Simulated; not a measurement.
Input file:

```yaml
crystal:
  periodic: [false, false, false]
  atoms:
    - {symbol: As, position_ang: [0.000000, 0.000000, 1.525316]}
    - {symbol: Na, position_ang: [0.000000, 0.000000, -6.068549]}
    - {symbol: H, position_ang: [0.000000, 0.000000, 4.543233]}
basis:
  gaussian: {orbitals: 6-31G}
magnetization: {spin_polarized: false, initial_magnetization: 3}
correlation: {method: fic_mrcisd_q, electrons: outside_noble_gas, active_space: {window: {electrons: 5, orbitals: 5}}}
```

```sh
$ dft run in.yaml --threads 1 --pin off --events-out ev --progress --plain --max-ram 2393MiB
```

Output:

```
418 factors; integrals over basis functions are off by at most 5.9e-4 eV
mean field evaluation 1: about -65199.2367 eV, gradient 6.0e0 eV
mean field evaluation 2: about -65199.2402 eV, gradient 6.0e0 eV
mean field evaluation 4: about -65200.2123 eV, gradient 9.2e0 eV
mean field evaluation 8: about -65201.2219 eV, gradient 2.7e-1 eV
mean field evaluation 16: about -65201.5256 eV, gradient 1.2e-1 eV
mean field evaluation 32: about -65201.3441 eV, gradient 1.8e-3 eV
mean field evaluation 64: about -65201.5212 eV, gradient 3.6e-2 eV
mean field evaluation 96: about -65201.5119 eV, gradient 9.4e-1 eV
mean field evaluation 128: about -65201.5148 eV, gradient 8.2e-1 eV
mean field evaluation 160: about -65201.5195 eV, gradient 4.1e-2 eV
mean field evaluation 192: about -65201.4128 eV, gradient 2.5e-4 eV
mean field evaluation 224: about -65199.2156 eV, gradient 6.3e-1 eV
mean field evaluation 256: about -65201.4128 eV, gradient 1.5e-6 eV
mean field -65201.52123963 eV, -2396.1117103778 hartree, gradient 1.3e-6 eV, S^2 3.750000; 22 other end points of the search recorded, 0 dependent functions left out
reference -65201.52123963 eV, -2396.1117103778 hartree; 24, 21 occupied and 20, 23 virtual orbitals, 418 factors
state -65204.00848868 eV, -2396.2031150946 hartree
contracted CI cycle   1: correlation 0.00000000 eV, 0.0000000000 hartree, residual 6.03e0 eV
contracted CI cycle   2: correlation -0.53585270 eV, -0.0196922236 hartree, residual 1.00e0 eV
contracted CI cycle   3: correlation -0.55086045 eV, -0.0202437480 hartree, residual 1.61e-1 eV
contracted CI cycle   4: correlation -0.55136492 eV, -0.0202622870 hartree, residual 4.24e-2 eV
contracted CI cycle   5: correlation -0.55140192 eV, -0.0202636468 hartree, residual 1.35e-2 eV
contracted CI cycle   6: correlation -0.55140604 eV, -0.0202637983 hartree, residual 3.96e-3 eV
contracted CI cycle   7: correlation -0.55140637 eV, -0.0202638105 hartree, residual 1.02e-3 eV
state -65204.00848868 eV, -2396.2031150946 hartree; corrected -65204.56691003 eV, -2396.2236367007 hartree
Total energy: -65204.56691003 eV, -2396.2236367007 hartree
```

Natural occupations: 1.3381 1.0000 1.0000 1.0000 0.6619.

For the same geometry and basis full CI lies 2.9 meV lower.

Ran on 1 thread of Arm Neoverse V1, shared host: 5.5 s wall, 0.1 GiB peak host memory.
